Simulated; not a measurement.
Wurtzite ZnSe (metastable phase), treated with rVV10 (PAW).

Run with plane-wave cutoff 520 eV, 12×12×6 k mesh (along the axes of the cell as run), Fermi–Dirac smearing 0.01 eV, scalar-relativistic PAW data made under PBE.

The volume scan:

```json
[
 {"V (Å³/atom)": "22.844", "E − E_lowest (meV/atom)": "7.30", "P (GPa)": "2.549"},
 {"V (Å³/atom)": "23.320", "E − E_lowest (meV/atom)": "1.76", "P (GPa)": "1.206"},
 {"V (Å³/atom)": "23.795", "E − E_lowest (meV/atom)": "0.00", "P (GPa)": "0.004"},
 {"V (Å³/atom)": "24.271", "E − E_lowest (meV/atom)": "1.62", "P (GPa)": "-1.073"},
 {"V (Å³/atom)": "24.747", "E − E_lowest (meV/atom)": "6.26", "P (GPa)": "-2.036"}
]
```

Question: Estimate the bulk modulus from the pressures at 23.320 and 24.271 Å³/atom, and compare it with a fit to all energies.

Answer: B = −V dP/dV. Between V = 23.320 and 24.271 Å³/atom, dP/dV = (-1.073 − (1.206))/(24.271 − 23.320) = -2.40 GPa per Å³/atom; at the midpoint 23.796 Å³/atom this gives B ≈ 57.0 GPa. The third-order Birch–Murnaghan fit gives V0 = 23.797 Å³/atom, B0 = 56.8 GPa, B′ = 4.6, which lies within 1 % of that estimate.

Shape and atoms are relaxed at each volume.

Note: the volume lies 6 % above that of the published cell; the bulk modulus comes from volumes at which shape and atoms were relaxed.

The computed numbers hold no vibrational or temperature effects.

Cost on a shared machine: very roughly 7 core-minutes.
